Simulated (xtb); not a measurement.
Input for xtb:
```
$ xtb mol.xyz --gfn 1 --chrg 0 --uhf 4 --json

# file mol.xyz
4

O     -0.02311961     0.70996455    -0.01256427
O      0.02311961    -0.70996455     0.01256427
H      0.91389752     0.94248526    -0.03262698
H     -0.91389752    -0.94248526     0.03262698
```

Q: What does this run give for the total energy, partial charges in atom order, dipole moment?

A: 
| Quantity | Result |
|---|---|
| total energy | -9.571586 Ha |
| partial charges in atom order | O1 -0.06, O2 -0.06, H3 0.06, H4 0.06 |
| dipole moment | 0.00 D |

These values are for a quintet (four unpaired electrons), an excited state of hydrogen peroxide, whose ground state is a singlet. The dipole vanishes because the geometry given is trans-planar, with an inversion centre; the real molecule is twisted and has a dipole.
